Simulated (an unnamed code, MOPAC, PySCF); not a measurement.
Noncovalent pair: H2O (SMILES O) (first 3 atoms) with ClF (SMILES FCl); geometry from B3LYP-D3(BJ)/def2-TZVP, rigid monomers moved along the line of their centres of mass till O1···Cl5 is 4.41 Å.
(charge 0, multiplicity 1):
```xyz
5

O     -0.329     0.464     0.027
H     -0.715    -0.333    -0.355
H      0.547     0.550    -0.368
F      0.704    -0.925     5.853
Cl     0.401    -0.515     4.263
```

Counterpoise-corrected where a basis set is named; no monomer relaxation. Rows marked so take none.

Frozen-core correlation. CBS(a, b) extrapolates the correlation energy as X⁻³ and adds the Hartree–Fock energy of set b. Rows in 3-21G, 6-31G*, STO-3G carry no dispersion term and start afresh at each structure (6-31G* with six Cartesian d functions). MP2/6-31G* freezes PySCF's default core. The state that PM6, PM7 reach isn't checked; PM7 holds dispersion and hydrogen-bond terms.

The values were computed with the unnamed code; MOPAC for PM6, PM7 (differences of heats of formation); PySCF for 3-21G rows, 6-31G* rows, STO-3G rows, the dispersion terms. Each number belongs to the level named beside it.

Other levels give for the interaction energy: PBE/def2-TZVPPD -3.3; B3LYP/def2-TZVPPD -2.8; B3LYP-D3(BJ)/def2-TZVPPD -3.4; wB97M-V/def2-TZVPPD -3.6; MP2/CBS(aug-cc-pV(T+d)Z, aug-cc-pV(Q+d)Z) + ΔCCSD(T)/aug-cc-pV(T+d)Z -3.5 kJ/mol.

Common cheap choices:

```
level                          interaction energy (kJ/mol)  less -3.5 (MP2/CBS(aug-cc-pV(T+d)Z, aug-cc-pV(Q+d)Z) + ΔCCSD(T)/aug-cc-pV(T+d)Z)
-----------------------------  ---------------------------  --------------------------------------------------------------------------------
PM6                                                   -0.9                                                                               2.6
PM7                                                   -2.1                                                                               1.4
HF/STO-3G (no counterpoise)                            0.1                                                                               3.6
HF/3-21G (no counterpoise)                            -3.2                                                                               0.3
HF/6-31G* (no counterpoise)                           -4.1                                                                              -0.5
BP86/6-31G* (no counterpoise)                         -3.2                                                                               0.4
B3LYP/6-31G*                                          -3.0                                                                               0.5
MP2/6-31G* (no counterpoise)                          -3.9                                                                              -0.4
```
